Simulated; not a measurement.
Data sheet: NiS (DFT)

NiS:
```cif
data_Ni9S9
_chemical_formula_sum 'Ni9 S9'
_space_group_name_H-M_alt 'R3m :H'
_space_group_IT_number 160
_space_group_name_Hall 'R 3 -2"'
_cell_length_a 9.50570
_cell_length_b 9.50570
_cell_length_c 3.12900
_cell_angle_alpha 90.000
_cell_angle_beta 90.000
_cell_angle_gamma 120.000
loop_
_atom_site_label
_atom_site_type_symbol
_atom_site_symmetry_multiplicity
_atom_site_Wyckoff_symbol
_atom_site_fract_x
_atom_site_fract_y
_atom_site_fract_z
_atom_site_occupancy
Ni1 Ni 9 b 0.17511 0.08756 0.09064 1
S1 S 9 b 0.10934 0.55467 0.28042 1
```
(The calculation used a cell of 6 atoms; values per cell refer to that cell.)

Space group R3m (No. 160); conventional cell a = b = 9.506 Å, c = 3.129 Å, α = β = 90.00°, γ = 120.00°.

Method: r²SCAN (plane waves, PAW). Geometry: relaxed at this level of theory. Other levels are named where they apply.

Cell and energy:

```json
{
 "volume_per_atom": "13.60 Å³",
 "density": "5.54 g/cm³",
 "Formation energy from the elements (no fitted shifts)": "-0.45 eV/atom"
}
```

Electronic structure:

```json
{
 "electronic_character": "metallic (no gap)",
 "Density of states at the Fermi level": "0.46 states/eV per atom (mean over ±0.08 eV)"
}
```

Magnetism:

```json
{
  "magnetic_order": "non-magnetic (starting moments vanished)"
}
```

Measured values beside these (the calculation is for a static lattice, so differences also hold thermal and zero-point effects unless the basis says static lattice):

| quantity | measured | r²SCAN | basis and source |
|---|---|---|---|
| ΔH_f (eV/atom) | -0.46 | -0.45 | room temperature; 298 K; as given in McBride, Gordon, Reno, NASA TM-4513 (1993) |

The workflow started from an entry of the Crystallography Open Database (COD), which files this formula under 3 space groups. Its standing as an ambient phase is unchecked. Symmetry was held in the r²SCAN relaxation; its stability against distortions is not shown here. The workflow began spin-polarised and lost its moments. The references are the lowest solids computed at this level, not always the standard phases.

Potentials: the later of the program's two PAW sets.
